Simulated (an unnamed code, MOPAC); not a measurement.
Noncovalent pair: H2O (SMILES O) (first 3 atoms) with ClF (SMILES FCl); geometry from B3LYP-D3(BJ)/def2-TZVP, rigid monomers moved along the line of their centres of mass till O1···Cl5 is 2.20 Å.
(charge 0, multiplicity 1):
```json
[
 {"atom": "O", "x (Å)": "-0.3291", "y (Å)": "0.4642", "z (Å)": "0.0271"},
 {"atom": "H", "x (Å)": "-0.7149", "y (Å)": "-0.3333", "z (Å)": "-0.3545"},
 {"atom": "H", "x (Å)": "0.5468", "y (Å)": "0.5502", "z (Å)": "-0.3677"},
 {"atom": "F", "x (Å)": "0.3490", "y (Å)": "-0.4496", "z (Å)": "3.7302"},
 {"atom": "Cl", "x (Å)": "0.0457", "y (Å)": "-0.0398", "z (Å)": "2.1399"}
]
```

Counterpoise-corrected where a basis set is named; no monomer relaxation.

Correlated levels freeze the cores. CBS: X⁻³ extrapolation of the correlation energy, Hartree–Fock from the larger set. The state that PM3 reach isn't checked.

Codes used: unnamed code (Gaussian basis) for Hartree–Fock, density functionals and correlated methods; MOPAC for PM3 (differences of heats of formation). Each number belongs to the level named beside it.

What interaction energy does MP2/CBS(aug-cc-pV(T+d)Z, aug-cc-pV(Q+d)Z) + ΔCCSD(T)/aug-cc-pV(T+d)Z give?

-133 meV

What is the computed interaction energy (PM3)?

187 meV

What interaction energy does SCS-MP2/aug-cc-pV(D+d)Z give?

-1 meV

The unnamed code is a program for electronic structure.
